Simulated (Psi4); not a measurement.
# C3H8S (SMILES CC(C)S): BHLYP/cc-pVDZ

What is the energy change on altering one bond length of C3H8S at BHLYP/cc-pVDZ? 

Program for the calculation: Psi4 1.11.

1 further run of the same task is left out (set aside as unsound or not needed).

## Step 1: The system as given

The species is C3H8S (12 atoms), meant as a singlet with charge 0. As SMILES, `CC(C)S`. Geometry: relaxed at PBE0-D4/def2-TZVP. This is one conformer, not always the lowest.

Bond lengths: C1–C2 1.518 Å, C2–C3 1.518 Å, C2–S4 1.822 Å, C1–H5 1.090 Å, C1–H6 1.094 Å, C1–H7 1.094 Å, C2–H8 1.095 Å, C3–H9 1.095 Å, C3–H10 1.094 Å, C3–H11 1.090 Å, S4–H12 1.344 Å. Some angles: C1–C2–C3 112.3°, C1–C2–S4 111.9°, C3–C2–S4 111.9°, C1–C2–H8 109.0°, C3–C2–H8 109.0°, S4–C2–H8 102.2°, C2–C1–H5 111.4°, C2–C1–H6 110.6°, C2–C1–H7 110.4°, C2–C3–H9 110.4°.

## Step 2: The energy at BHLYP/cc-pVDZ

input.json

```json
{
  "schema_name": "qcschema_input",
  "schema_version": 1,
  "molecule": {
    "schema_name": "qcschema_molecule",
    "schema_version": 2,
    "symbols": ["C", "C", "C", "S", "H", "H", "H", "H", "H", "H", "H", "H"],
    "geometry": [-1.3572013, 1.70698961, -1.21981821, 0.43312523, -0.49435235, -0.80143285, 1.88859229, -0.2628609, 1.65880159, -1.17862218, -3.52622895, -1.05881355, -2.3549767, 1.53200097, -3.01411317, -2.76674802, 1.79316112, 0.28931707, -0.31728502, 3.49467052, -1.21377109, 1.77615358, -0.57920106, -2.37406293, 2.96535823, 1.50271021, 1.69754098, 0.59375195, -0.24623131, 3.26960414, 3.19552688, -1.83624688, 1.90824544, -2.73197706, -3.18891284, 0.92256429],
    "molecular_charge": 0,
    "molecular_multiplicity": 1,
    "fix_symmetry": "c1"
  },
  "driver": "energy",
  "model": {
    "method": "bhhlyp",
    "basis": "cc-pVDZ"
  },
  "keywords": {
    "puream": true,
    "e_convergence": 1e-09,
    "d_convergence": 1e-08,
    "scf_type": "pk",
    "dft_radial_points": 99,
    "dft_spherical_points": 590,
    "scf_properties": ["LOWDIN_CHARGES", "MAYER_INDICES", "QUADRUPOLE"]
  }
}
```

Started as:

```bash
psi4 --qcschema input.json -n 1 --memory 1600MB
```

stdout:

```text
[...]
  Running in c1 symmetry.
[...]
  Nuclear repulsion =  170.634559838157713
[...]
  Multiplicity = 1
[...]
  Nalpha       = 21
  Nbeta        = 21
[...]
    Number of basis functions: 100
[...]
   @RKS iter   1:  -517.03015525290141   -2.40081e-01   6.21612e-03 DIIS/ADIIS
[...]
   @RKS iter  10:  -517.24950798163388   -1.48930e-11   6.44825e-09 DIIS
[...]
    Orbital Energies [Eh]
    ---------------------
    Doubly Occupied:
       1A    -90.046478     2A    -10.628669     3A    -10.589976
       4A    -10.589956     5A     -8.319424     6A     -6.177117
       7A     -6.174175     8A     -6.169120     9A     -0.934664
      10A     -0.802040    11A     -0.795587    12A     -0.664282
      13A     -0.536075    14A     -0.512877    15A     -0.485643
      16A     -0.456384    17A     -0.448706    18A     -0.414876
      19A     -0.401169    20A     -0.365677    21A     -0.283528
[...]
  @RKS Final Energy:  -517.24950798163388
   => Energetics <=
    Nuclear Repulsion Energy =            170.6345598381577133
    One-Electron Energy =               -1047.5633201743544305
    Two-Electron Energy =                 382.8687707735260233
    DFT Exchange-Correlation Energy =     -23.1895184189631465
    Empirical Dispersion Energy =           0.0000000000000000
    VV10 Nonlocal Energy =                  0.0000000000000000
    Total Energy =                       -517.2495079816338830
[...]
 Multipole Moments:
 ------------------------------------------------------------------------------------
     Multipole            Electronic (a.u.)      Nuclear  (a.u.)        Total (a.u.)
 ------------------------------------------------------------------------------------
 L = 1.  Multiply by 2.5417464519 to convert [e a0] to [Debye]
 Dipole X            :         -1.4034358            1.5106095            0.1071736
 Dipole Y            :         -5.7791714            6.3549007            0.5757293
 Dipole Z            :         -2.3716558            2.6446530            0.2729973
 Magnitude           :                                                    0.6461253
 L = 2.  Multiply by 1.3450342976 to convert [e a0^2] to [Debye ang]
 Quadrupole XX       :       -120.0353568           95.2892347          -24.7461221
 Quadrupole XY       :        -29.9304554           30.4075727            0.4771174
[...]
```

The result, in JSON:

```text
{
 "driver": "energy",
 "model": {
  "method": "bhhlyp",
  "basis": "cc-pVDZ"
 },
 "success": true,
 "return_result": -517.2495079816339,
 "properties": {
  "calcinfo_nbasis": 100,
  "calcinfo_nmo": 100,
  "calcinfo_nalpha": 21,
  "calcinfo_nbeta": 21,
  "calcinfo_natom": 12,
  "nuclear_repulsion_energy": 170.6345598381577,
  "return_energy": -517.2495079816339,
  "scf_one_electron_energy": -1047.5633201743544,
  "scf_two_electron_energy": 382.868770773526,
  "scf_xc_energy": -23.189518418963146,
  "scf_dipole_moment": [0.10717362501130778, 0.5757293130750041, 0.2729972617543468],
  "scf_total_energy": -517.2495079816339,
  "scf_iterations": 10
 }
}
```

Wall time 23 s (1 thread of AMD EPYC 9R45 (Zen 5), shared host); peak memory 0.9 GiB.

## Step 3: The distorted shape: energy and forces at BHLYP/cc-pVDZ

c3h8s.xyz

```xyz
12
C3H8S
C     -1.073524     0.925748    -0.229430
C     -0.126124    -0.239152    -0.008030
C      0.644076    -0.116652     1.293870
S     -0.979024    -1.843552    -0.144230
H     -1.601524     0.833148    -1.178930
H     -1.819424     0.971348     0.569170
H     -0.523224     1.871748    -0.226230
H      0.939900    -0.306500    -1.256300
H      1.213876     0.817648     1.314370
H     -0.041124    -0.107852     2.146270
H      1.335676    -0.949252     1.425870
H     -1.801024    -1.665052     0.904270
```

job.py

```python
import psi4

psi4.set_memory(1600000000)
psi4.set_num_threads(1)
psi4.core.set_output_file('run.log', False)

with open('c3h8s.xyz') as f:
    atoms = ''.join(f.readlines()[2:])
geom = psi4.geometry('0 1\n' + atoms + 'symmetry c1\nno_reorient\nno_com')

options = {'basis': 'cc-pVDZ', 'puream': True, 'e_convergence': 1e-09, 'd_convergence': 1e-08, 'scf_type': 'pk', 'dft_radial_points': 99, 'dft_spherical_points': 590}
psi4.set_options(options)

energy_value, wavefunction = psi4.gradient('bhhlyp', return_wfn=True)
psi4.oeprop(wavefunction, 'DIPOLE', 'QUADRUPOLE', 'MULLIKEN_CHARGES', title='BHHLYP')
print('gradient / Eh bohr^-1')
print(energy_value.np.round(6))
print(f'energy = {wavefunction.energy():.10f} Eh')
```

Started as:

```bash
python job.py
```

run.log:

```text
[...]
  Running in c1 symmetry.
[...]
  Nuclear repulsion =  168.486986632925920
[...]
  Multiplicity = 1
[...]
  Nalpha       = 21
  Nbeta        = 21
[...]
    Number of basis functions: 100
[...]
   @RKS iter   1:  -516.93259156460567   -3.62614e-01   6.37254e-03 DIIS/ADIIS
[...]
   @RKS iter  11:  -517.17375937426277   -3.41061e-12   2.55645e-09 DIIS
[...]
    Orbital Energies [Eh]
    ---------------------
    Doubly Occupied:
       1A    -90.053092     2A    -10.672163     3A    -10.596923
       4A    -10.596904     5A     -8.325602     6A     -6.183331
       7A     -6.180394     8A     -6.175154     9A     -0.931810
      10A     -0.807565    11A     -0.801466    12A     -0.633813
      13A     -0.526638    14A     -0.515098    15A     -0.491404
      16A     -0.461375    17A     -0.452296    18A     -0.421502
      19A     -0.371932    20A     -0.344092    21A     -0.287775
[...]
  @RKS Final Energy:  -517.17375937426277
   => Energetics <=
    Nuclear Repulsion Energy =            168.4869866329259196
    One-Electron Energy =               -1043.0994019347663198
    Two-Electron Energy =                 380.5558431936576653
    DFT Exchange-Correlation Energy =     -23.1171872660800659
    Empirical Dispersion Energy =           0.0000000000000000
    VV10 Nonlocal Energy =                  0.0000000000000000
    Total Energy =                       -517.1737593742627723
[...]
  -Total Gradient:
     Atom            X                  Y                   Z
    ------   -----------------  -----------------  -----------------
       1       -0.008973401912    -0.000075450239     0.009807097429
       2       -0.041542206470     0.000115318241     0.047038405886
       3       -0.008870006307    -0.000265685461     0.009951892328
       4       -0.005023357497     0.003382470996     0.007978237909
       5        0.000315427799    -0.000049105567     0.000088022615
       6        0.000222850668     0.002158294095    -0.002511028649
       7        0.000224916223    -0.000276637424    -0.000192044397
       8        0.058924197574    -0.003840581374    -0.069086564284
       9        0.000059391371    -0.000090431029    -0.000370583143
      10        0.003310759731     0.000296771603     0.000209967585
      11       -0.000065007660     0.000181415517    -0.000264793518
      12        0.001416241814    -0.001537637801    -0.002649250004
[...]
 Multipole Moments:
 ------------------------------------------------------------------------------------
     Multipole            Electronic (a.u.)      Nuclear  (a.u.)        Total (a.u.)
 ------------------------------------------------------------------------------------
 L = 1.  Multiply by 2.5417464519 to convert [e a0] to [Debye]
 Dipole X            :         40.1670572          -40.2411207           -0.0740635
 Dipole Y            :         47.0943022          -46.5098109            0.5844913
 Dipole Z            :        -14.1228304           14.6062034            0.4833731
 Magnitude           :                                                    0.7620794
 L = 2.  Multiply by 1.3450342976 to convert [e a0^2] to [Debye ang]
 Quadrupole XX       :       -162.0767034          137.0226132          -25.0540902
 Quadrupole XY       :        -75.1766009           75.0075437           -0.1690572
[...]
  Mulliken Charges: (a.u.)
   Center  Symbol    Alpha    Beta     Spin     Total
       1     C     2.97333  2.97333  0.00000  0.05334
       2     C     3.16683  3.16683  0.00000 -0.33365
       3     C     2.97333  2.97333  0.00000  0.05335
       4     S     8.02543  8.02543  0.00000 -0.05086
       5     H     0.47765  0.47765  0.00000  0.04469
       6     H     0.48677  0.48677  0.00000  0.02645
       7     H     0.48304  0.48304  0.00000  0.03393
       8     H     0.49541  0.49541  0.00000  0.00919
       9     H     0.48303  0.48303  0.00000  0.03394
      10     H     0.48677  0.48677  0.00000  0.02646
      11     H     0.47765  0.47765  0.00000  0.04470
[...]
```

The script printed:

```text
gradient / Eh bohr^-1
[[-8.9730e-03 -7.5000e-05  9.8070e-03]
 [-4.1542e-02  1.1500e-04  4.7038e-02]
 [-8.8700e-03 -2.6600e-04  9.9520e-03]
 [-5.0230e-03  3.3820e-03  7.9780e-03]
 [ 3.1500e-04 -4.9000e-05  8.8000e-05]
 [ 2.2300e-04  2.1580e-03 -2.5110e-03]
 [ 2.2500e-04 -2.7700e-04 -1.9200e-04]
 [ 5.8924e-02 -3.8410e-03 -6.9087e-02]
 [ 5.9000e-05 -9.0000e-05 -3.7100e-04]
 [ 3.3110e-03  2.9700e-04  2.1000e-04]
 [-6.5000e-05  1.8100e-04 -2.6500e-04]
 [ 1.4160e-03 -1.5380e-03 -2.6490e-03]]
energy = -517.1737593743 Eh
```

It took 34 s on 1 thread of AMD EPYC 9R45 (Zen 5), shared host; peak memory 0.9 GiB.

## Step 4: Outcome

At BHLYP/cc-pVDZ:

| quantity | value |
| --- | --- |
| first shape: total energy | -517.24951 Eh |
| first shape: dipole moment | 1.64 D |
| first shape: HOMO energy | -7.72 eV |
| first shape: LUMO energy | 1.93 eV |
| first shape: HOMO–LUMO gap | 9.65 eV |
| distorted shape: total energy | -517.17376 Eh |
| distorted shape: dipole moment | 1.94 D |
| distorted shape: HOMO energy | -7.83 eV |
| distorted shape: LUMO energy | 0.74 eV |
| distorted shape: HOMO–LUMO gap | 8.57 eV |
| distorted shape: largest force on an atom | 4.673 eV/Å |
| energy change with the C2–H8 bond stretched from 1.095 to 1.643 Å | 2.061 eV |

With the C2–H8 bond stretched from 1.095 to 1.643 Å the energy rises by 2.06 eV (199 kJ/mol). The first shape isn't relaxed at this level, so the change isn't measured from a minimum.
